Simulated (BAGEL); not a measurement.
# ROHF/STO-3G (density fitting with svp-jkfit) run of C2H4O− (SMILES C[CH][O-])

Aim: the vertical ionisation energy of C2H4O− at ROHF/STO-3G (density fitting with svp-jkfit), from 2 runs. 

The calculation is run with BAGEL 1.2.2.

3 further runs of the same task are left out: 1 that didn't finish, 2 set aside as unsound or not needed.

### Step 1. Starting point

C2H4O− has 7 atoms, charge -1, and is taken as a doublet. As SMILES, `C[CH][O-]`. Geometry: relaxed at GFN2-xTB.

Bond lengths: C1–C2 1.519 Å, C2–O3 1.311 Å, C1–H4 1.115 Å, C1–H5 1.100 Å, C1–H6 1.093 Å, C2–H7 1.124 Å. Angles: C1–C2–O3 121.0°, C1–C2–H7 111.8°, O3–C2–H7 117.8°, C2–C1–H4 114.7°, C2–C1–H5 110.8°, C2–C1–H6 109.8°, H4–C1–H5 106.3°, H4–C1–H6 106.6°, H5–C1–H6 108.4°.

### Step 2. The energy at ROHF/STO-3G (density fitting with svp-jkfit)

File input.json:

```json
{ "bagel" : [

{
  "title" : "molecule",
  "basis" : "sto-3g",
  "df_basis" : "svp-jkfit",
  "angstrom" : true,
  "geometry" : [
    { "atom" : "C", "xyz" : [   -0.489130,    0.403130,   -0.073660 ] },
    { "atom" : "C", "xyz" : [    0.800230,   -0.385170,    0.075770 ] },
    { "atom" : "O", "xyz" : [    1.108100,   -0.966800,    1.209890 ] },
    { "atom" : "H", "xyz" : [   -1.398900,   -0.219570,   -0.239960 ] },
    { "atom" : "H", "xyz" : [   -0.427090,    1.093780,   -0.927220 ] },
    { "atom" : "H", "xyz" : [   -0.671930,    0.988150,    0.831200 ] },
    { "atom" : "H", "xyz" : [    1.078710,   -0.913510,   -0.876030 ] }
  ]
},
{
  "title" : "rohf",
  "charge" : -1,
  "nopen" : 1
},
{
  "title" : "print",
  "file" : "orbitals.molden",
  "orbitals" : true
}

]}
```

Launch:

```console
$ BAGEL_NUM_THREADS=1 BAGEL input.json > input.out
```

Output:

```text
* using 1 threads per process

  ===============================================================
  ===============================================================

  *** Geometry ***

  { "atom" : "C", "xyz" : [     -0.924322,      0.761805,     -0.139197 ] },
  { "atom" : "C", "xyz" : [      1.512216,     -0.727866,      0.143185 ] },
  { "atom" : "O", "xyz" : [      2.094006,     -1.826987,      2.286361 ] },
  { "atom" : "H", "xyz" : [     -2.643538,     -0.414927,     -0.453459 ] },
  { "atom" : "H", "xyz" : [     -0.807083,      2.066945,     -1.752192 ] },
  { "atom" : "H", "xyz" : [     -1.269764,      1.867333,      1.570740 ] },
  { "atom" : "H", "xyz" : [      2.038466,     -1.726284,     -1.655457 ] },

  Number of auxiliary basis functions:      299

  Since a DF basis is specified, we compute 2- and 3-index integrals:
    o Being stored without compression. Storage requirement is 0.001 GB

  Number of basis functions:       19
  Number of electrons      :       24

    * METHOD: MOLECULE                             0.06

  *** Open-shell HF ***

  === Nuclear Repulsion ===
    67.2693618176

      * DIIS with orbital gradients will be used.

  === ROHF iteration (sto-3g) ===
      0       -150.58418192          0.05429375           0.01
      1       -150.69428171          0.02230594           0.01
      2       -150.70893743          0.00812420           0.01
      3       -150.71269876          0.00414481           0.01
      4       -150.71529838          0.00302014           0.01
      5       -150.71774227          0.00063241           0.01
      6       -150.71795140          0.00012879           0.01
      7       -150.71797620          0.00004859           0.01
      8       -150.71797640          0.00002717           0.01
      9       -150.71797752          0.00001197           0.01
     10       -150.71797711          0.00000453           0.01
     11       -150.71797719          0.00000260           0.01
     12       -150.71797720          0.00000173           0.01
     13       -150.71797722          0.00000092           0.01
     14       -150.71797724          0.00000034           0.01
     15       -150.71797724          0.00000012           0.01
     16       -150.71797724          0.00000005           0.01
     17       -150.71797724          0.00000002           0.01
     18       -150.71797724          0.00000001           0.01
     19       -150.71797724          0.00000000           0.01
    * SCF iteration converged.

    * S^2 (ROHF) is 0.7500

    * Permanent dipole moment:
           (    0.790011,    -0.400437,     0.221160) a.u.

    * METHOD: ROHF                                 0.16

    * METHOD: PRINT                                0.00

  ===============================================================
```

Run time: 0.34 s. Hardware: 1 thread of Arm Neoverse V1, shared host.

### Step 3. Singlet neutral C2H4O

File input.json:

```json
{ "bagel" : [

{
  "title" : "molecule",
  "basis" : "sto-3g",
  "df_basis" : "svp-jkfit",
  "angstrom" : "true",
  "geometry" : [
    { "atom" : "C", "xyz" : [      -0.489130,       0.403130,      -0.073660 ] },
    { "atom" : "C", "xyz" : [       0.800230,      -0.385170,       0.075770 ] },
    { "atom" : "O", "xyz" : [       1.108100,      -0.966800,       1.209890 ] },
    { "atom" : "H", "xyz" : [      -1.398900,      -0.219570,      -0.239960 ] },
    { "atom" : "H", "xyz" : [      -0.427090,       1.093780,      -0.927220 ] },
    { "atom" : "H", "xyz" : [      -0.671930,       0.988150,       0.831200 ] },
    { "atom" : "H", "xyz" : [       1.078710,      -0.913510,      -0.876030 ] }
  ]
},

{ "title" : "hf" },

{ "title" : "print", "file" : "orbitals.molden", "orbitals" : "true" }

]}
```

Launch:

```console
$ BAGEL_NUM_THREADS=1 BAGEL input.json > input.out
```

Output:

```text
* using 1 threads per process

  ===============================================================
  ===============================================================

  *** Geometry ***

  { "atom" : "C", "xyz" : [     -0.924322,      0.761805,     -0.139197 ] },
  { "atom" : "C", "xyz" : [      1.512216,     -0.727866,      0.143185 ] },
  { "atom" : "O", "xyz" : [      2.094006,     -1.826987,      2.286361 ] },
  { "atom" : "H", "xyz" : [     -2.643538,     -0.414927,     -0.453459 ] },
  { "atom" : "H", "xyz" : [     -0.807083,      2.066945,     -1.752192 ] },
  { "atom" : "H", "xyz" : [     -1.269764,      1.867333,      1.570740 ] },
  { "atom" : "H", "xyz" : [      2.038466,     -1.726284,     -1.655457 ] },

  Number of auxiliary basis functions:      299

  Since a DF basis is specified, we compute 2- and 3-index integrals:
    o Being stored without compression. Storage requirement is 0.001 GB

  Number of basis functions:       19
  Number of electrons      :       24

    * METHOD: MOLECULE                             0.06

  *** RHF ***

  === Nuclear Repulsion ===
    67.2693618176

      * DIIS with orbital gradients will be used.

  === RHF iteration (sto-3g) ===
      0       -150.73273635          0.04117636           0.00
      1       -150.79855393          0.03848306           0.00
      2       -150.91249411          0.00280676           0.00
      3       -150.91450294          0.00099891           0.00
      4       -150.91480708          0.00041422           0.00
      5       -150.91484495          0.00008685           0.00
      6       -150.91484638          0.00001198           0.00
      7       -150.91484641          0.00000463           0.00
      8       -150.91484642          0.00000224           0.00
      9       -150.91484642          0.00000046           0.00
     10       -150.91484642          0.00000023           0.00
     11       -150.91484642          0.00000014           0.00
     12       -150.91484642          0.00000008           0.00
     13       -150.91484642          0.00000002           0.00
     14       -150.91484642          0.00000001           0.00
     15       -150.91484642          0.00000000           0.00
    * SCF iteration converged.

    * Permanent dipole moment:
           (    0.319618,    -0.271229,     0.568100) a.u.

    * METHOD: HF                                   0.08

    * METHOD: PRINT                                0.00

  ===============================================================
```

It took 0.28 s on 1 thread of Arm Neoverse V1, shared host.

### Step 4. Outcome

Level: ROHF/STO-3G (density fitting with svp-jkfit).

```
                                           quantity          value
                       doublet C2H4O−: total energy  -150.71798 Eh
                               doublet C2H4O−: ⟨S²⟩          0.750
                singlet neutral C2H4O: total energy  -150.91485 Eh
               singlet neutral C2H4O: dipole moment         1.79 D
                 singlet neutral C2H4O: HOMO energy       -9.34 eV
                 singlet neutral C2H4O: LUMO energy        6.48 eV
               singlet neutral C2H4O: HOMO–LUMO gap       15.83 eV
vertical detachment energy (to the singlet neutral)      -5.357 eV
```

The species is unbound against losing an electron at this level, by 5.36 eV (−124 kcal/mol); missing correlation or diffuse functions can give that sign where the real anion is bound. Only the singlet of the ionised species was computed; a triplet could lie lower. In a minimal basis such a difference can be off by several eV, whatever the method.
